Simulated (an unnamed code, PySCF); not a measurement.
System: C3H2O, net charge 0, singlet state. SMILES: C#CC=O
Structure (B3LYP-D3(BJ)/def2-TZVP (unnamed code) minimum search):
```xyz
6

C      1.4938     0.9359     0.6166
C      0.5445     0.2574     0.3296
C     -0.5874    -0.5911     0.0366
O     -1.2822    -0.4730    -0.9426
H      2.3310     1.5474     0.8534
H     -0.7781    -1.3760     0.7906
```
Unstable Hartree-Fock reference: C#CC=O.

Property: enthalpy of formation at 298 K (from the atomisation energy, B3LYP-D3(BJ)/def2-TZVP harmonic zero-point and thermal terms from PySCF, and the atoms' enthalpies of formation in the G2/97 table; no spin-orbit terms, and no core term in the frozen-core levels), in kcal/mol. Valence correlation only, unless marked. UHF or UKS for open shells. No spin-orbit coupling. Non-relativistic. The coupled-cluster limit lacks core correlation, which all-electron functionals hold. CBS marks a two-point X^-3 extrapolation of the correlation energy; Hartree-Fock from the larger set. [CCSD(T)-MP2]/basis is that difference in the basis named.

```
level                        program  enthalpy of formation at 298 K (kcal/mol)
--------------------  --------------  -----------------------------------------
PBE/def2-TZVPD               unnamed                                        2.9
PBE-D4/def2-TZVPD    unnamed + dftd4                                        1.0
revPBE-D4/def2-TZVPD  unnamed + dftd4                                       23.0
revPBE/def2-TZVPD            unnamed                                       29.8
```

What does RI-MP2/CBS(aug-cc-pVTZ,aug-cc-pVQZ)+[CCSD(T)-MP2]/aug-cc-pVTZ (unnamed code) give?

34.4 kcal/mol, so revPBE/def2-TZVPD differs from it by -4.6 kcal/mol.
